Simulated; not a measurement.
Coupled-cluster diagnostics for C₆H₁₁.

Geometry of the doublet (PBE0-D4/def2-SVP):

Cartesian coordinates in Å:
```
C -0.519 -1.156 -0.544
C 0.973 -0.849 -0.464
C -0.817 1.261 -0.007
C 0.111 0.978 1.122
C 1.308 0.099 0.699
C -1.297 0.125 -0.845
H -1.260 2.253 -0.132
H -0.722 -1.916 -1.314
H 1.560 -1.777 -0.379
H 0.464 1.910 1.590
H 1.651 -0.479 1.573
H -1.189 0.378 -1.919
H 1.275 -0.385 -1.420
H -0.445 0.445 1.922
H -0.860 -1.590 0.413
H 2.153 0.744 0.411
H -2.385 -0.041 -0.705
```

Correlated methods freeze 6 core orbitals. Another isomer (doublet) lies 0.18 eV lower at PBE0-D4/def2-TZVP; other spin states weren't run for this one.

Task: Estimate the CCSD(T) correlation energy, the shares of MP2 and (T), T1 and the reference's ⟨S²⟩ for: charge 0, doublet, own geometry in def2-SVP; and the rough time on 4 threads of Arm Neoverse V1 on a shared host.

Result: 
```tsv
state	basis	correlation (eV)	MP2 share (%)	(T) share (%)	T1	⟨S²⟩ (pure)	wall time
charge 0, doublet, own geometry	def2-SVP	-25.215	88.7	3.0	0.009	0.76 (0.75)	1.8 min
```
Customary marks for T1 are 0.02 (closed shells), 0.045 (open shells) and about 0.05 (3d metals). T1 stays under 0.02 throughout.
